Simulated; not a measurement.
Molecular dynamics of BFH2

input.yaml

```yaml
crystal:
  periodic: [false, false, false]
  atoms:
    - { symbol: B, position_ang: [0.012572, 0.0, 0.00726] }
    - { symbol: H, position_ang: [-0.034128, 0.0, 1.21569] }
    - { symbol: H, position_ang: [1.03575, 0.0, -0.637402] }
    - { symbol: F, position_ang: [-1.126794, 0.0, -0.650549] }
basis:
  gaussian: { orbitals: def2-SVP }
hamiltonian:
  xc: pbe0
  dispersion: d4
md:
  timestep: 0.5
  n_steps: 500
  ensemble: nvt_nose_hoover
  temperature: 500.0
  initial_velocities: maxwell_boltzmann
  seed: 448505
  masses: [{ species: H, mass: 2.014 }]
```

Run as:

```bash
$ dft run input.yaml --threads 1 --pin off --max-ram 2048MiB --backend cpu --events-out ev --progress --plain --runs-dir out
```

It starts from a relaxed structure.

Output, in part (step lines, the closing report, with atoms numbered from 0):

```
md step     0: t =     0.00 fs  T =   500.0 K  F+E_penalty+E_count = -3420.17925921 eV  E_kin = 0.129260 eV  conserved = -3420.04999921 eV  (21 SCF iters)
md step     1: t =     0.50 fs  T =   493.0 K  F+E_penalty+E_count = -3420.17744403 eV  E_kin = 0.127456 eV  conserved = -3420.04998826 eV  (21 SCF iters)
md step     2: t =     1.00 fs  T =   472.1 K  F+E_penalty+E_count = -3420.17199063 eV  E_kin = 0.122035 eV  conserved = -3420.04995530 eV  (22 SCF iters)
md step     3: t =     1.50 fs  T =   439.1 K  F+E_penalty+E_count = -3420.16342042 eV  E_kin = 0.113518 eV  conserved = -3420.04990342 eV  (22 SCF iters)
md step     4: t =     2.00 fs  T =   397.3 K  F+E_penalty+E_count = -3420.15255164 eV  E_kin = 0.102715 eV  conserved = -3420.04983876 eV  (21 SCF iters)
md step     5: t =     2.50 fs  T =   350.6 K  F+E_penalty+E_count = -3420.14040200 eV  E_kin = 0.090636 eV  conserved = -3420.04976987 eV  (21 SCF iters)
md step     6: t =     3.00 fs  T =   303.1 K  F+E_penalty+E_count = -3420.12805410 eV  E_kin = 0.078354 eV  conserved = -3420.04970638 eV  (21 SCF iters)
md step     7: t =     3.50 fs  T =   258.6 K  F+E_penalty+E_count = -3420.11650558 eV  E_kin = 0.066859 eV  conserved = -3420.04965704 eV  (19 SCF iters)
[... lines left out ...]
md step   497: t =   248.50 fs  T =   994.5 K  F+E_penalty+E_count = -3420.07378190 eV  E_kin = 0.257104 eV  conserved = -3420.04940188 eV  (22 SCF iters)
md step   498: t =   249.00 fs  T =  1057.5 K  F+E_penalty+E_count = -3420.09010386 eV  E_kin = 0.273396 eV  conserved = -3420.04955135 eV  (20 SCF iters)
md step   499: t =   249.50 fs  T =  1105.6 K  F+E_penalty+E_count = -3420.10256798 eV  E_kin = 0.285816 eV  conserved = -3420.04970448 eV  (21 SCF iters)
md step   500: t =   250.00 fs  T =  1130.0 K  F+E_penalty+E_count = -3420.10891436 eV  E_kin = 0.292126 eV  conserved = -3420.04983602 eV  (20 SCF iters)
Total energy: -3420.10893265 eV, -125.6866850418 hartree
Atom 0 at    -0.008732    -0.008188    -0.017638 Å, force     1.929768     0.113684     1.810011 eV/Å
Atom 1 at    -0.050201    -0.109628     1.192525 Å, force    -0.007061    -0.071030    -0.022643 eV/Å
Atom 2 at     1.044677     0.120326    -0.582791 Å, force     0.052984    -0.030437    -0.364016 eV/Å
Atom 3 at    -1.113915     0.003525    -0.639716 Å, force    -1.975691    -0.012217    -1.423352 eV/Å
Dipole moment:     0.065163    -0.006719     0.014717 e Å
```

The steps, from the saved trajectory:

```csv
time (fs),T (K),potential energy less start (eV),conserved less start (meV/atom)
0.0,500,0.000,0.00
8.0,130,0.096,0.06
16.0,356,0.038,0.04
24.0,326,0.047,0.04
32.0,110,0.104,0.09
40.0,431,0.024,0.04
48.0,102,0.111,0.09
56.0,325,0.056,0.07
64.0,274,0.074,0.07
72.0,208,0.094,0.09
80.0,364,0.061,0.06
88.0,285,0.085,0.07
96.0,338,0.080,0.08
104.0,357,0.083,0.07
112.0,381,0.085,0.09
120.0,246,0.132,0.12
128.0,466,0.086,0.10
136.0,235,0.160,0.15
144.0,463,0.114,0.09
152.0,594,0.097,0.10
160.0,408,0.159,0.07
168.0,943,0.035,0.00
176.0,633,0.130,0.04
184.0,704,0.124,0.06
192.0,778,0.119,0.13
200.0,333,0.244,0.16
208.0,791,0.135,0.16
216.0,657,0.178,0.10
224.0,722,0.166,0.11
232.0,1126,0.067,0.06
240.0,542,0.220,0.10
248.0,925,0.123,0.18
```

All steps were run. The conserved energy stayed within 0.37 meV per atom of its start (net change 0.041 meV per atom), so the integration is sound. The mean temperature of the second half is 17 % above the set value. A run of 0.25 ps of so small a system gives no equilibrium averages.

The same pairs are bonded in the first frame and the last. Pairs count as bonded within 1.25 times the sum of covalent radii (0.12 Å more for H–H).

Last frame:

```xyz
4
Properties=species:S:1:pos:R:3
B -0.009 -0.008 -0.018
H -0.050 -0.110 1.192
H 1.045 0.120 -0.583
F -1.114 0.004 -0.640
```

The run took 3.3 min on 1 thread of Arm Neoverse V2, with other jobs on the host, peak memory 0.063 GiB.
